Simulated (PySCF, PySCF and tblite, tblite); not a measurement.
# C4H10: conformers and averaged spectra

Aim: find the conformers of C4H10 (`CCCC`), weigh them, and average their properties.

Programs: PySCF 2.14.0 with density-fitted response routines of our own, and tblite 0.8.0. All values are computed, except where a source is named. Atoms count from 0 throughout.

## (1) The molecule as given

14 atoms, charge 0, multiplicity 1; geometry from: MMFF94s geometry.

Bonds of the start (Å): C0–C1 1.53, C0–H4 1.09, C0–H5 1.09, C0–H6 1.09, C1–C2 1.51, C1–H7 1.11, C1–H8 1.09, C2–C3 1.53, C2–H10 1.10, C2–H9 1.09, C3–H11 1.09, C3–H12 1.09, C3–H13 1.10.

## (2) GFN2-xTB relaxation, conformer 1

The job: settings as JSON, then the geometry in Å.

```
{"job": {"xc": "GFN2-xTB", "basis": "xTB", "kind": "relax"}, "charge": 0, "multiplicity": 1}
C      1.924700    -0.249900     0.307000
C      0.518700     0.209500     0.708200
C     -0.515400    -0.209000    -0.311000
C     -1.917800     0.254100     0.087200
H      1.960700    -1.338000     0.216600
H      2.201800     0.196900    -0.651900
H      2.651000     0.060100     1.056800
H      0.282900    -0.226000     1.697400
H      0.525300     1.291300     0.840600
H     -0.525500    -1.296000    -0.431400
H     -0.280600     0.228500    -1.291200
H     -1.966500     1.332700     0.196100
H     -2.656400    -0.056000    -0.646800
H     -2.203600    -0.198700     1.050300
```

Command:

```sh
$ OMP_NUM_THREADS=1 python ens_run.py task.json out
```

This one command runs the whole study; its stages follow in the order run.

Log:

```text
step      E/eV     max force
  0    -371.82677    0.852
  1    -371.84270    0.162
  2    -371.84441    0.089
  3    -371.84579    0.071
  4    -371.84632    0.049
  5    -371.84672    0.035
  6    -371.84672    0.035
  7    -371.84682    0.028
  8    -371.84696    0.016
  9    -371.84699    0.015
 10    -371.84703    0.012
 11    -371.84705    0.009
 12    -371.84705    0.005
 13    -371.84706    0.004
```

The energy fell by 0.020 eV, and the atoms moved 0.01 Å (root mean square).

GFN2-xTB relaxation, conformer 2:

The job: settings as JSON, then the geometry in Å.

```
{"job": {"xc": "GFN2-xTB", "basis": "xTB", "kind": "relax"}, "charge": 0, "multiplicity": 1}
C     -1.596100     0.344300     0.088300
C     -0.612100    -0.623700    -0.526100
C      0.741500    -0.668100     0.223300
C      1.506500     0.648700     0.122800
H     -1.266300     1.380500    -0.004100
H     -2.574200     0.263000    -0.424700
H     -1.764500     0.139700     1.147500
H     -1.038200    -1.628900    -0.488600
H     -0.441600    -0.380300    -1.570100
H      1.341400    -1.465100    -0.208200
H      0.569400    -0.924200     1.271600
H      2.487400     0.523100     0.599300
H      1.654200     0.939500    -0.901100
H      0.991900     1.451200     0.647700
```

Log:

```text
step      E/eV     max force
  0    -371.79604    0.865
  1    -371.81760    0.129
  2    -371.81851    0.095
  3    -371.81950    0.061
  4    -371.81990    0.050
  5    -371.82016    0.034
  6    -371.82016    0.034
  7    -371.82023    0.025
  8    -371.82033    0.021
  9    -371.82036    0.017
 10    -371.82045    0.020
 11    -371.82050    0.018
 12    -371.82057    0.025
 13    -371.82062    0.025
 14    -371.82068    0.018
 15    -371.82072    0.017
 16    -371.82076    0.018
 17    -371.82080    0.019
 18    -371.82083    0.016
 19    -371.82085    0.011
 20    -371.82087    0.007
 21    -371.82087    0.008
 22    -371.82088    0.007
 23    -371.82089    0.006
 24    -371.82090    0.006
 25    -371.82090    0.005
 26    -371.82090    0.005
 27    -371.82091    0.006
 28    -371.82091    0.006
 29    -371.82091    0.007
 30    -371.82092    0.009
 31    -371.82093    0.010
 32    -371.82095    0.010
 33    -371.82096    0.013
 34    -371.82099    0.013
 35    -371.82102    0.014
 36    -371.82104    0.013
 37    -371.82106    0.013
 38    -371.82109    0.016
 39    -371.82112    0.015
 40    -371.82114    0.012
 41    -371.82115    0.006
 42    -371.82116    0.005
 43    -371.82116    0.005
 44    -371.82117    0.005
 45    -371.82117    0.004
 46    -371.82117    0.005
 47    -371.82118    0.005
 48    -371.82118    0.006
 49    -371.82119    0.005
 50    -371.82119    0.004
```

The energy fell by 0.025 eV, and the atoms moved 0.03 Å (root mean square).

## (3) DFT optimisation, start 1: PBE0-D3(BJ)/def2-SVP

The job: settings as JSON, then the geometry in Å.

```
{"job": {"kind": "geom", "xc": "PBE0", "basis": "def2-SVP", "d3": "d3bj", "grid": 1, "maxiter": 40}, "charge": 0, "multiplicity": 1}
C      1.924135    -0.247427     0.308719
C      0.526882     0.204556     0.714882
C     -0.526885    -0.204230    -0.311442
C     -1.924144     0.247268     0.095394
H      1.962284    -1.330511     0.212787
H      2.203876     0.189648    -0.647560
H      2.657070     0.056998     1.052379
H      0.272241    -0.230930     1.683939
H      0.515886     1.291139     0.827946
H     -0.515948    -1.290874    -0.424205
H     -0.272437     0.231329    -1.280548
H     -1.962207     1.330018     0.195397
H     -2.657049    -0.054188    -0.649514
H     -2.204381    -0.193270     1.049921
```

Log:

```text
step      E/eV     max force
  0     -4303.35182   0.9085
  1     -4303.39210   0.1886
  2     -4303.39297   0.0042
```

It took 8.1 s on 1 thread of Arm Neoverse V2, shared host; peak memory 0.42 GiB.

Gain 0.041 eV; displacement 0.02 Å root mean square.

## (4) DFT optimisation, start 2: PBE0-D3(BJ)/def2-SVP

The job: settings as JSON, then the geometry in Å.

```
{"job": {"kind": "geom", "xc": "PBE0", "basis": "def2-SVP", "d3": "d3bj", "grid": 1, "maxiter": 40}, "charge": 0, "multiplicity": 1}
C     -1.611514     0.338833     0.099846
C     -0.603989    -0.621845    -0.520755
C      0.729376    -0.661009     0.226607
C      1.515820     0.640310     0.119221
H     -1.263782     1.366288     0.033414
H     -2.565878     0.271222    -0.417815
H     -1.772413     0.095892     1.148190
H     -1.031974    -1.627382    -0.523340
H     -0.424780    -0.337197    -1.560174
H      1.334587    -1.473225    -0.183677
H      0.544220    -0.887197     1.279293
H      2.486075     0.535258     0.599813
H      1.676565     0.901663    -0.924763
H      0.987008     1.457917     0.601974
```

Log:

```text
step      E/eV     max force
  0     -4303.32954   0.7198
  1     -4303.36965   0.1822
  2     -4303.37058   0.0197
```

It took 8.1 s on 1 thread of Arm Neoverse V2, shared host; peak memory 0.42 GiB.

Gain 0.041 eV; displacement 0.03 Å root mean square.

## (5) Shieldings, conformer 1: PBE0/pcSseg-1

The job: settings as JSON, then the geometry in Å.

```
{"job": {"xc": "PBE0", "basis": "pcSseg-1", "kind": "nmr", "pop": true}, "charge": 0, "multiplicity": 1}
C      1.934205    -0.246617     0.312194
C      0.535260     0.198775     0.705942
C     -0.535339    -0.198725    -0.302006
C     -1.934312     0.246461     0.091871
H      1.989805    -1.342429     0.207500
H      2.235597     0.189936    -0.653930
H      2.683658     0.053735     1.060418
H      0.275223    -0.222733     1.693594
H      0.517657     1.295684     0.837454
H     -0.517631    -1.295615    -0.433665
H     -0.275386     0.222947    -1.289611
H     -1.989822     1.342190     0.197517
H     -2.683668    -0.053177    -0.656745
H     -2.235925    -0.190908     1.057562
```

Log:

```text
coarse grid: 10544 points
cycle   1  E = -158.1661737874  dE =  5.290e-02  |g| = 3.696e-01  |ddm| = 2.945e+00
cycle   2  E = -158.1568987052  dE =  9.275e-03  |g| = 4.244e-01  |ddm| = 6.775e-01
cycle   3  E = -158.2049282185  dE = -4.803e-02  |g| = 1.920e-02  |ddm| = 3.585e-01
cycle   4  E = -158.2049763663  dE = -4.815e-05  |g| = 1.240e-02  |ddm| = 2.456e-02
cycle   5  E = -158.2050120277  dE = -3.566e-05  |g| = 2.252e-03  |ddm| = 1.032e-02
cycle   6  E = -158.2050131973  dE = -1.170e-06  |g| = 1.065e-04  |ddm| = 1.520e-03
final grid: 98552 points
cycle   7  E = -158.2295997369  dE = -2.308e-05  |g| = 7.727e-03  |ddm| = 1.843e-02
cycle   8  E = -158.2295941499  dE =  5.587e-06  |g| = 9.057e-03  |ddm| = 1.349e-02
cycle   9  E = -158.2296155952  dE = -2.145e-05  |g| = 2.856e-04  |ddm| = 7.267e-03
cycle  10  E = -158.2296156107  dE = -1.550e-08  |g| = 1.290e-04  |ddm| = 3.143e-04
cycle  11  E = -158.2296156146  dE = -3.940e-09  |g| = 1.494e-05  |ddm| = 9.472e-05
cycle  12  E = -158.2296156147  dE = -5.048e-11  |g| = 1.069e-06  |ddm| = 1.580e-05
converged SCF energy = -158.2296156147

GIAO shielding tensors (ppm)
atom      isotropic    diamagn.    paramagn.     s11        s22        s33       span
  0 C      167.611     245.889     -78.277    156.057    161.163    185.614     29.556
  1 C      155.628     247.711     -92.083    142.945    153.006    170.934     27.989
  2 C      155.629     247.870     -92.242    142.946    153.007    170.934     27.988
  3 C      167.610     245.812     -78.202    156.056    161.162    185.613     29.557
  4 H       30.378      29.430       0.948     26.451     28.477     36.206      9.754
  5 H       30.376      29.554       0.822     26.452     28.470     36.207      9.755
  6 H       30.075      28.096       1.980     25.632     27.417     37.177     11.545
  7 H       30.147      31.442      -1.295     25.590     29.943     34.908      9.318
  8 H       30.147      31.573      -1.425     25.593     29.940     34.910      9.317
  9 H       30.147      31.797      -1.649     25.593     29.940     34.909      9.316
 10 H       30.147      31.930      -1.783     25.590     29.942     34.909      9.319
 11 H       30.378      29.403       0.975     26.451     28.478     36.205      9.754
 12 H       30.075      28.357       1.718     25.632     27.416     37.177     11.545
 13 H       30.376      29.274       1.102     26.452     28.468     36.207      9.756
```

Wall time 8.7 s (1 thread of Arm Neoverse V2, shared host); peak memory 0.58 GiB.

Key values: HOMO -8.96 eV, LUMO 1.60 eV; dipole 0.00 D.

The fields below are evaluated on a grid from the run's orbitals.

Frontier orbitals at PBE0/pcSseg-1, with the share of their density that lies nearest to each atom:

```
orbital  energy (eV)                                                                      lies on
   HOMO        -8.96                             4 H atoms about 15 % each; C1, C2 about 9 % each
   LUMO         1.60  4 H atoms about 11 % each; 4 H atoms about 8 % each; H6, H12 about 6 % each
```

ELF in a plane through or near 6 of the atoms.

Ten even steps from '0' (0.00) to '9' (1.00):
```
0000000000000000000000000000
0000000000000000000000000000
0000000000000000000000000000
0000000000000000000000000000
0000001000000000000000000000
0000157400012210000000000000
0000799940145520002210000000
0001999984443530035641000000
0001999986724241145652000000
0000699922861585763354310000
0000134533676851692299960000
0000002565411423276899991000
0000001465300353444899991000
0000000122000255410499970000
0000000000000122100047510000
0000000000000000000001000000
0000000000000000000000000000
0000000000000000000000000000
0000000000000000000000000000
0000000000000000000000000000
```
The map spans 10.7 Å across and 7.6 Å up, centred on the molecule. Atoms in the plane (x, y in Å): C0 (-2.0, -0.1), C1 (-0.6, 0.5), C2 (0.6, -0.5), C3 (2.0, 0.1), H6 (-2.7, 0.7), H12 (2.7, -0.7).

On the surface of density 0.002 e/bohr³ the electrostatic potential runs from -0.09 to 0.45 V.

## (6) Single-point energy, conformer 1: PBE0/def2-TZVP

Changed since step 5:

```diff
@@ -1,2 +1,2 @@
-{"job": {"xc": "PBE0", "basis": "pcSseg-1", "kind": "nmr", "pop": true}, "charge": 0, "multiplicity": 1}
+{"job": {"xc": "PBE0", "basis": "def2-TZVP", "kind": "sp"}, "charge": 0, "multiplicity": 1}
 C      1.934205    -0.246617     0.312194
```

Log:

```text
coarse grid: 10544 points
cycle   1  E = -158.2743170473  dE =  4.269e-02  |g| = 3.922e-01  |ddm| = 2.327e+00
cycle   2  E = -158.2619362339  dE =  1.238e-02  |g| = 4.564e-01  |ddm| = 6.491e-01
cycle   3  E = -158.3167515625  dE = -5.482e-02  |g| = 2.266e-02  |ddm| = 3.614e-01
cycle   4  E = -158.3168133060  dE = -6.174e-05  |g| = 1.617e-02  |ddm| = 2.541e-02
cycle   5  E = -158.3168743963  dE = -6.109e-05  |g| = 2.391e-03  |ddm| = 1.034e-02
cycle   6  E = -158.3168756765  dE = -1.280e-06  |g| = 1.897e-04  |ddm| = 1.642e-03
final grid: 98552 points
cycle   7  E = -158.3064464936  dE = -5.495e-05  |g| = 7.777e-03  |ddm| = 4.936e-02
cycle   8  E = -158.3064409328  dE =  5.561e-06  |g| = 9.003e-03  |ddm| = 1.213e-02
cycle   9  E = -158.3064617525  dE = -2.082e-05  |g| = 3.677e-04  |ddm| = 6.416e-03
cycle  10  E = -158.3064617768  dE = -2.433e-08  |g| = 1.960e-04  |ddm| = 3.752e-04
cycle  11  E = -158.3064617858  dE = -8.964e-09  |g| = 2.753e-05  |ddm| = 1.258e-04
cycle  12  E = -158.3064617860  dE = -1.709e-10  |g| = 2.480e-06  |ddm| = 2.408e-05
converged SCF energy = -158.3064617860
```

Run time: 4.9 s. Hardware: 1 thread of Arm Neoverse V2, shared host; peak memory 0.79 GiB.

Key values: HOMO -8.92 eV, LUMO 1.26 eV; dipole 0.00 D.

## (7) Shieldings, conformer 2: PBE0/pcSseg-1

The job: settings as JSON, then the geometry in Å.

```
{"job": {"xc": "PBE0", "basis": "pcSseg-1", "kind": "nmr", "pop": false}, "charge": 0, "multiplicity": 1}
C     -1.620635     0.339737     0.092124
C     -0.610869    -0.628347    -0.506124
C      0.736666    -0.659382     0.210995
C      1.524842     0.639254     0.126701
H     -1.273896     1.383647     0.036707
H     -2.586261     0.288947    -0.434173
H     -1.809025     0.111670     1.154156
H     -1.039182    -1.645106    -0.500222
H     -0.447143    -0.378757    -1.569557
H      1.344305    -1.477809    -0.211133
H      0.574402    -0.923303     1.271146
H      2.504049     0.547559     0.621403
H      1.708185     0.925688    -0.921958
H      0.993881     1.475730     0.607769
```

Log:

```text
coarse grid: 10544 points
cycle   1  E = -158.1644557669  dE =  5.348e-02  |g| = 3.724e-01  |ddm| = 2.940e+00
cycle   2  E = -158.1528262319  dE =  1.163e-02  |g| = 4.381e-01  |ddm| = 6.838e-01
cycle   3  E = -158.2035534903  dE = -5.073e-02  |g| = 2.183e-02  |ddm| = 3.653e-01
cycle   4  E = -158.2036383320  dE = -8.484e-05  |g| = 9.387e-03  |ddm| = 2.511e-02
cycle   5  E = -158.2036566360  dE = -1.830e-05  |g| = 3.351e-03  |ddm| = 8.855e-03
cycle   6  E = -158.2036592804  dE = -2.644e-06  |g| = 2.882e-04  |ddm| = 2.647e-03
final grid: 98552 points
cycle   7  E = -158.2284624266  dE = -2.322e-05  |g| = 7.393e-03  |ddm| = 1.941e-02
cycle   8  E = -158.2284565772  dE =  5.849e-06  |g| = 8.836e-03  |ddm| = 1.269e-02
cycle   9  E = -158.2284767673  dE = -2.019e-05  |g| = 2.536e-04  |ddm| = 6.924e-03
cycle  10  E = -158.2284767797  dE = -1.240e-08  |g| = 1.037e-04  |ddm| = 2.929e-04
cycle  11  E = -158.2284767821  dE = -2.356e-09  |g| = 2.872e-05  |ddm| = 8.624e-05
cycle  12  E = -158.2284767823  dE = -1.947e-10  |g| = 2.721e-06  |ddm| = 2.693e-05
converged SCF energy = -158.2284767823

GIAO shielding tensors (ppm)
atom      isotropic    diamagn.    paramagn.     s11        s22        s33       span
  0 C      170.731     247.286     -76.555    155.738    171.411    185.045     29.307
  1 C      158.319     246.569     -88.250    150.773    155.136    169.049     18.276
  2 C      158.317     246.571     -88.254    150.770    155.131    169.050     18.280
  3 C      170.736     247.286     -76.550    155.748    171.416    185.046     29.298
  4 H       30.110      30.480      -0.370     25.423     29.706     35.200      9.777
  5 H       30.203      28.632       1.571     25.824     27.534     37.251     11.427
  6 H       30.714      29.888       0.825     26.855     28.368     36.918     10.063
  7 H       29.775      30.339      -0.564     24.598     28.599     36.129     11.531
  8 H       30.215      31.007      -0.792     25.998     28.960     35.686      9.688
  9 H       29.775      30.339      -0.564     24.600     28.598     36.129     11.529
 10 H       30.215      31.011      -0.796     25.999     28.961     35.687      9.688
 11 H       30.204      28.634       1.569     25.824     27.534     37.252     11.428
 12 H       30.714      29.886       0.828     26.856     28.367     36.920     10.064
 13 H       30.110      30.482      -0.372     25.422     29.710     35.199      9.776
```

Wall time 5.3 s (1 thread of Arm Neoverse V2, shared host); peak memory 0.6 GiB.

This run: HOMO -9.03 eV, LUMO 1.53 eV; dipole 0.07 D.

## (8) Single-point energy, conformer 2: PBE0/def2-TZVP

Changed since step 7:

```diff
@@ -1,2 +1,2 @@
-{"job": {"xc": "PBE0", "basis": "pcSseg-1", "kind": "nmr", "pop": false}, "charge": 0, "multiplicity": 1}
+{"job": {"xc": "PBE0", "basis": "def2-TZVP", "kind": "sp"}, "charge": 0, "multiplicity": 1}
 C     -1.620635     0.339737     0.092124
```

Log:

```text
coarse grid: 10544 points
cycle   1  E = -158.2731466920  dE =  4.307e-02  |g| = 3.953e-01  |ddm| = 2.331e+00
cycle   2  E = -158.2576911539  dE =  1.546e-02  |g| = 4.724e-01  |ddm| = 6.563e-01
cycle   3  E = -158.3159706016  dE = -5.828e-02  |g| = 2.617e-02  |ddm| = 3.677e-01
cycle   4  E = -158.3160944435  dE = -1.238e-04  |g| = 1.299e-02  |ddm| = 2.897e-02
cycle   5  E = -158.3161321447  dE = -3.770e-05  |g| = 3.631e-03  |ddm| = 9.643e-03
cycle   6  E = -158.3161351663  dE = -3.022e-06  |g| = 4.710e-04  |ddm| = 2.419e-03
final grid: 98552 points
cycle   7  E = -158.3051835175  dE = -5.547e-05  |g| = 7.479e-03  |ddm| = 4.771e-02
cycle   8  E = -158.3051777478  dE =  5.770e-06  |g| = 8.787e-03  |ddm| = 1.132e-02
cycle   9  E = -158.3051973717  dE = -1.962e-05  |g| = 3.871e-04  |ddm| = 6.175e-03
cycle  10  E = -158.3051974037  dE = -3.194e-08  |g| = 1.485e-04  |ddm| = 4.094e-04
cycle  11  E = -158.3051974085  dE = -4.787e-09  |g| = 4.580e-05  |ddm| = 1.128e-04
cycle  12  E = -158.3051974089  dE = -4.824e-10  |g| = 5.843e-06  |ddm| = 3.357e-05
converged SCF energy = -158.3051974089
```

Run time: 4.7 s. Hardware: 1 thread of Arm Neoverse V2, shared host; peak memory 0.79 GiB.

In short: HOMO -8.99 eV, LUMO 1.22 eV; dipole 0.11 D.

## (9) Averages: properties at PBE0/pcSseg-1

The job: settings as JSON, then the geometry in Å.

```
{"job": {"study": "conf", "smiles": "CCCC", "search": {"seed": 669, "n_embed": 90, "ff_keep": 14, "window": 4.0, "nmax": 5, "temps": [220, 260, 298.15, 340, 380], "t_ref": 298.15, "order": 0.0005, "geom": true}, "level": {"nmr": {"xc": "PBE0", "basis": "pcSseg-1"}, "sp": {"xc": "PBE0", "basis": "def2-TZVP"}}, "kind": "conf"}, "charge": 0, "multiplicity": 1}
C      1.934205    -0.246617     0.312194
C      0.535260     0.198775     0.705942
C     -0.535339    -0.198725    -0.302006
C     -1.934312     0.246461     0.091871
H      1.989805    -1.342429     0.207500
H      2.235597     0.189936    -0.653930
H      2.683658     0.053735     1.060418
H      0.275223    -0.222733     1.693594
H      0.517657     1.295684     0.837454
H     -0.517631    -1.295615    -0.433665
H     -0.275386     0.222947    -1.289611
H     -1.989822     1.342190     0.197517
H     -2.683668    -0.053177    -0.656745
H     -2.235925    -0.190908     1.057562
```

Log:

```text
conformer  sym    E(xTB)   E(DFT)   G(298.15 K)  weight  dipole/D
    1     C2h     0.000    0.000    0.000   0.6146    0.000
    2     C2      0.570    0.622    0.277   0.3854    0.107

mean shielding (ppm) by class
class atoms           220 K      260 K   298.15 K      340 K      380 K
  0 C  0,3          168.549    168.702    168.814    168.911    168.984
  1 C  1,2          156.436    156.568    156.665    156.748    156.811
  2 H  4,5,6         30.296     30.299     30.302     30.304     30.305
  3 H  7,8,9         30.102     30.094     30.089     30.084      30.08
```

The search (ETKDG and KDG, MMFF94s, GFN2-xTB) embedded 90 structures, kept 2 distinct ones after the force field and 2 after xTB; 2 were carried on (window 4.0 kcal/mol at the search's own energies). Energies: PBE0/def2-TZVP with D3(BJ).

The conformers at 298 K:

```
no.  group  mirror pair  ΔE xTB  ΔE DFT    ΔG  weight (%)  μ (D)  C0–C1–C2–C3 (°)      A, B, C (GHz)
  1    C2h           no    0.00    0.00  0.00        61.5   0.00              180  23.48, 3.64, 3.42
  2     C2          yes    0.57    0.62  0.28        38.5   0.11              -65  13.38, 4.74, 4.05
```

Energies in kcal/mol. ΔG holds xTB vibrations and rotation, symmetry numbers and mirror pairs.

Weights (%) by temperature:

```
no.  220 K  260 K  298 K  340 K  380 K
  1   70.0   65.1   61.5   58.4   56.0
  2   30.0   34.9   38.5   41.6   44.0
```

Other ways of weighting, at the same temperature:

```
                      scheme    1   2  mean μ (D)
             DFT free energy   61  39        0.04
DFT energy, symmetry counted   59  41        0.04
            DFT energy alone   74  26        0.03
xTB energy, symmetry counted   57  43        0.05
             xTB free energy   59  41        0.04
       lowest conformer only  100   0        0.00
               equal weights   50  50        0.05
```

Shifts against references run at the same level (¹³C TMS 184.4, ¹H TMS 31.27 ppm of shielding), by class of atoms, at 298 K:

```
                atoms                  environment  no. 1  no. 2  average
               C1, C2                      sp3 CH2   28.8   26.1     27.7
               C0, C3                methyl carbon   16.8   13.7     15.6
      H7, H8, H9, H10       hydrogen on an sp3 CH2   1.12   1.27     1.18
H4, H5, H6 and 3 more  hydrogen on a methyl carbon   0.99   0.93     0.96
```

Effective distances for nuclear Overhauser effects, ⟨r⁻⁶⟩^(−1/6) over all pairs of two classes (Å): H4···H7 2.78.

(Continued in part 2 of 3.)
